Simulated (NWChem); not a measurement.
# C4H6 (SMILES [CH2]C([CH2])=C), run twice

Wanted: energy and one-electron properties of C4H6, UB97-3/6-31G* (spherical functions, SMD water).

The calculation is run with NWChem 7.3.0.

6 further runs of the same task are left out: 1 that didn't finish, 5 set aside as unsound or not needed.

**1. The structure to begin with**

The species is C4H6 (10 atoms), meant as a triplet with charge 0. As SMILES, `[CH2]C([CH2])=C`. Geometry: relaxed at GFN2-xTB.

Bond lengths: C1–C2 1.402 Å, C2–C3 1.402 Å, C2–C4 1.402 Å, C1–H5 1.074 Å, C1–H6 1.074 Å, C3–H7 1.074 Å, C3–H8 1.074 Å, C4–H9 1.074 Å, C4–H10 1.074 Å. Some angles: C1–C2–C3 120.0°, C1–C2–C4 120.0°, C3–C2–C4 120.0°, C2–C1–H5 121.0°, C2–C1–H6 121.0°, C2–C3–H7 121.0°, C2–C3–H8 121.0°, C2–C4–H9 121.0°, C2–C4–H10 121.0°, H5–C1–H6 118.0°.

**2. The input as first written**

c4h6.nw

```
start c4h6
title "C4H6"
memory stack 880 mb heap 220 mb global 1100 mb
geometry noautoz
  C    -0.561420    0.774400   -1.024490
  C     0.000480   -0.000760   -0.000580
  C    -0.628210   -1.185750    0.406860
  C     1.190500    0.409810    0.616580
  H    -0.094210    1.686090   -1.347930
  H    -1.472530    0.476420   -1.508640
  H    -1.540860   -1.513330   -0.053850
  H    -0.213570   -1.790750    1.191860
  H     1.684970    1.314790    0.317120
  H     1.634850   -0.170920    1.403060
end
basis spherical bse
  C library 6-31G*
  H library 6-31G*
end
cosmo
  do_cosmo_smd true
  solvent water
end
dft
  xc becke97-3
  mult 3
  grid lebedev 10 1
  maxiter 75
  mulliken
  noprint "final vectors analysis"
end
property
  octupole
  mulliken
  esp
  efield
end
task dft property
```

Launch:

```
nwchem c4h6.nw > c4h6.out
```

Output:

```text
[...]
 Group name             C3h
[...]
          Wavefunction type:  spin polarized.
          No. of atoms     :    10
          No. of electrons :    30
[...]
          Charge           :     0
          Spin multiplicity:     3
[...]
          AO basis - number of functions:    68
[...]
              XC Information
              --------------
                   Becke 97-3 Method XC Functional
                     Hartree-Fock (Exact) Exchange  0.269
                 Becke 1997-3  Exchange Functional  1.000
                Becke 1997-3 Correlation Potential  1.000
[...]
 Warning - the HOMO and LUMO are degenerate and you are using symmetry.
 This can lead to non-variational energies and poor convergence.
[...]
 d= 0,ls=0.0,diis     1   -155.8121739971 -2.62D+02  3.22D-03  6.28D-02     0.2
[...]
 d= 0,ls=0.0,diis     6   -155.8500578146 -5.91D-08  1.16D-06  1.42D-09     2.7
[...]
         Total DFT energy =     -155.850057814578
      One electron energy =     -418.776448450949
           Coulomb energy =      180.338310108938
    Exchange-Corr. energy =      -23.893577836161
 Nuclear repulsion energy =      106.299763767101
             COSMO energy =        0.181894596492
[...]
      Total Density - Mulliken Population Analysis
     ---------------------------------------------
    Atom       Charge   Shell Charges
 -----------   ------   -------------------------------------------------------
    1 C    6     6.45   2.00  0.69  2.02  0.63  1.08  0.03
    2 C    6     5.82   2.00  0.69  2.05  0.41  0.63  0.05
    3 C    6     6.45   2.00  0.69  2.02  0.63  1.08  0.03
    4 C    6     6.45   2.00  0.69  2.02  0.63  1.08  0.03
    5 H    1     0.81   0.53  0.27
    6 H    1     0.81   0.53  0.27
    7 H    1     0.81   0.53  0.27
    8 H    1     0.81   0.53  0.27
    9 H    1     0.81   0.53  0.27
   10 H    1     0.81   0.53  0.27
[...]
      <S2> =      2.0379 (Exact =     2.0000)
[...]
```

Run time: 3.6 s. Hardware: 1 thread of Intel Xeon 6975P-C (Granite Rapids), shared host; peak memory 0.23 GiB.

**3. What went wrong**

It ran to the end. The result can't be trusted all the same.

The fault: the grid is far too coarse. To mend it: integration grid xfine in place of lebedev 10 1.

**4. Second attempt**

c4h6.nw

```
start c4h6
memory stack 880 mb heap 220 mb global 1100 mb

geometry units angstroms noautoz
   C    -0.561420    0.774400   -1.024490
   C     0.000480   -0.000760   -0.000580
   C    -0.628210   -1.185750    0.406860
   C     1.190500    0.409810    0.616580
   H    -0.094210    1.686090   -1.347930
   H    -1.472530    0.476420   -1.508640
   H    -1.540860   -1.513330   -0.053850
   H    -0.213570   -1.790750    1.191860
   H     1.684970    1.314790    0.317120
   H     1.634850   -0.170920    1.403060
end

basis spherical bse
   C library 6-31G*
   H library 6-31G*
end

cosmo
   do_cosmo_smd true
   solvent water
end

dft
   xc becke97-3
   mult 3
   grid xfine
   iterations 200
   mulliken
end

property
   octupole
   mulliken
   esp
   efield
   moldenfile
   molden_norm janpa
end

task dft property
```

Launch:

```
nwchem c4h6.nw > c4h6.out
```

Output:

```text
[...]
 Group name             C3h
[...]
          Wavefunction type:  spin polarized.
          No. of atoms     :    10
          No. of electrons :    30
[...]
          Charge           :     0
          Spin multiplicity:     3
[...]
          AO basis - number of functions:    68
[...]
              XC Information
              --------------
                   Becke 97-3 Method XC Functional
                     Hartree-Fock (Exact) Exchange  0.269
                 Becke 1997-3  Exchange Functional  1.000
                Becke 1997-3 Correlation Potential  1.000
[...]
 Warning - the HOMO and LUMO are degenerate and you are using symmetry.
 This can lead to non-variational energies and poor convergence.
[...]
 d= 0,ls=0.0,diis     1   -155.8427991371 -2.62D+02  3.61D-03  6.68D-02     1.4
[...]
 d= 0,ls=0.0,diis     6   -155.8810410034 -5.46D-08  9.00D-07  9.44D-10    20.2
[...]
         Total DFT energy =     -155.881041003424
      One electron energy =     -418.854552889460
           Coulomb energy =      180.412316712981
    Exchange-Corr. energy =      -23.921797774963
 Nuclear repulsion energy =      106.299763767101
             COSMO energy =        0.183229180916
[...]
      Total Density - Mulliken Population Analysis
     ---------------------------------------------
    Atom       Charge   Shell Charges
 -----------   ------   -------------------------------------------------------
    1 C    6     6.46   2.00  0.69  2.04  0.64  1.07  0.03
    2 C    6     5.78   2.00  0.69  2.08  0.42  0.55  0.05
    3 C    6     6.46   2.00  0.69  2.04  0.64  1.07  0.03
    4 C    6     6.46   2.00  0.69  2.04  0.64  1.07  0.03
    5 H    1     0.81   0.53  0.28
    6 H    1     0.81   0.53  0.28
    7 H    1     0.81   0.53  0.28
    8 H    1     0.81   0.53  0.28
    9 H    1     0.81   0.53  0.28
   10 H    1     0.81   0.53  0.28
[...]
      <S2> =      2.0331 (Exact =     2.0000)
[...]
```

Run time: 21 s. Hardware: 1 thread of Intel Xeon 6975P-C (Granite Rapids), shared host; peak memory 0.12 GiB.

Atomic charges (e):

```tsv
atom	Mulliken	Löwdin
C1	-0.458	-0.270
C2	+0.223	-0.080
C3	-0.458	-0.270
C4	-0.458	-0.270
H5	+0.192	+0.150
H6	+0.192	+0.150
H7	+0.192	+0.150
H8	+0.192	+0.150
H9	+0.192	+0.150
H10	+0.192	+0.150
```

**5. Summary of results**

At UB97-3/6-31G* (spherical functions, SMD water):

```
                          quantity          value
                      total energy  -155.88104 Eh
                     dipole moment         0.00 D
HOMO energy (highest over α and β)       -5.91 eV
 LUMO energy (lowest over α and β)       -1.48 eV
        solvent term in the energy     7.5 kJ/mol
                              ⟨S²⟩          2.033
```

**Reading.** The first attempt's energy was +0.843 eV off this one.
